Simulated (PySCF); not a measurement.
**Complexes of fluoromethane**

Gas-phase complexes of fluoromethane, each in one structure from a short search with a few starts, optimised by PBE0-D3(BJ)/def2-SVPD or PBE0-D3(BJ)/def2-TZVPD; other ways of binding may lie lower. Energies in kcal/mol, wB97M-D3(BJ)/def2-TZVPD, counterpoise-corrected (PySCF): interaction is complex less parts frozen as they stand in it, binding adds what it costs to deform them. Contacts are written partner···fluoromethane; electrostatic, Pauli and orbital are terms of the uncorrected same energy, whose rest is dispersion or correlation.

Frequency runs check only 1 of the 6 structures; these show no clear imaginary mode. 3 further partners within 0.25 kcal/mol of a listed one are not ranked.

(1) Order these partners of fluoromethane by binding energy, strongest first: water, cyanide, acetylene, fluoride, ammonia, formaldehyde.

## Answers

(1) fluoride (-13.1), cyanide (-9.2), water (-3.7), formaldehyde (-3.0), acetylene (-2.3), ammonia (-2.0).
| partner | contact | distance (Å) | binding | interaction | electrostatic | Pauli | orbital |
| --- | --- | --- | --- | --- | --- | --- | --- |
| fluoride | F···H | 1.72 | -13.1 | -14.1 | -22.2 | 23.3 | -14.7 |
| cyanide | N···C | 2.90 | -9.2 | -9.3 | -10.8 | 5.8 | -3.7 |
| water | H···F | 2.01 | -3.7 | -3.7 | -5.2 | 3.9 | -1.6 |
| formaldehyde | C···F | 2.83 | -3.0 | -2.9 | -3.6 | 2.7 | -1.0 |
| acetylene | H···F | 2.28 | -2.3 | -2.3 | -3.0 | 2.3 | -0.8 |
| ammonia | N···H | 2.52 | -2.0 | -1.9 | -3.0 | 2.4 | -0.9 |

Time and hardware: 10 timed runs behind this (inputs of 6 to 11 atoms) took 13 s to 5.3 min of wall time each (median 22 s), on one thread of various AMD EPYC, Arm Neoverse and Intel Xeon processors. The hosts were shared with other jobs, which can slow a run.
